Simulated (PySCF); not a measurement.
TDDFT excited states: C5H15P

C5H15P.
Numbering: `[CH3:1][P:2]([CH3:3])([CH3:4])([CH3:5])[CH3:6]` (hydrogens: H7, H8, H9 on C1; H10, H11, H12 on C3; H13, H14, H15 on C4; H16, H17, H18 on C5; H19, H20, H21 on C6)

Level of theory: TDDFT CAM-B3LYP/def2-SVPD, vertical, gas phase, core orbitals frozen in the response (PySCF). Isolated species at its GFN2-xTB geometry, gas phase.

Problem. What does the calculation give for the low-lying excited states?

Solution. 

```tsv
state	E (eV)	E (hartree)	f	|μ| (D)	main configurations (H = HOMO, L = LUMO)
S1	5.28	0.1941	0.0000	0.00	H→L (97%)
S2	6.27	0.2304	0.024	1.01	H→L+1/L+2 (≥80%)
S3	6.28	0.2306	0.024	1.01	H→L+1/L+2 (≥80%)
S4	6.34	0.2329	0.090	1.93	H→L+3 (96%)
S5	6.66	0.2449	0.0000	0.00	H→L+4 (72%), H→L+7 (24%)
S6	6.81	0.2504	0.013	0.70	H→L+5 (50%), H→L+6 (31%), H→L+1/L+2 (≥8%)
S7	6.82	0.2505	0.013	0.70	H→L+6 (50%), H→L+5 (32%), H→L+1/L+2 (≥9%)
```

Triplets (Tamm–Dancoff): T1 5.21 eV, H→L (97%); T2 6.09 eV, H→L+4 (49%), H→L+7 (40%).

The lowest singlet lies at 5.28 eV (235 nm, ultraviolet) and is dark (f under 0.0005); its leading configuration is HOMO→LUMO (97%). The most intense listed level is S4 at 6.34 eV (196 nm, f = 0.090), 1.05 eV above S1. S2/S3 and S6/S7 lie within about 0.01 eV of each other in each set. Löwdin shares by element: HOMO carbon 51% or more, phosphorus 18% (atoms not listed hold the other 31%); LUMO carbon 38% or more (atoms not listed hold the other 62%). Orbital energies (eV): HOMO-3 -10.88, HOMO-2 -10.88, HOMO-1 -10.42, HOMO -6.81, LUMO 1.14, LUMO+1 2.13, LUMO+2 2.13. The listed states span 1.53 eV, and the widest gap between neighbours is 0.99 eV (S1 to S2). Of the 7 states listed, 5 reach f = 0.01 and 2 stay under 0.0005. Orbitals of the list HOMO-3 to LUMO+2 that lie within 0.01 eV of each other are written together with a slash and their weights summed (≥ marks a lower bound); for degenerate orbitals outside that list single weights are arbitrary. Singlets were solved by full linear response, triplets in the Tamm–Dancoff approximation. The highest level found (7.18 eV, f 0.0008 so far) is left out, since the window may have cut off a degenerate partner.

Run time: the TDDFT CAM-B3LYP/def2-SVPD run behind this (21 atoms in its input) needed 2.2 min on one thread (processor not recorded).
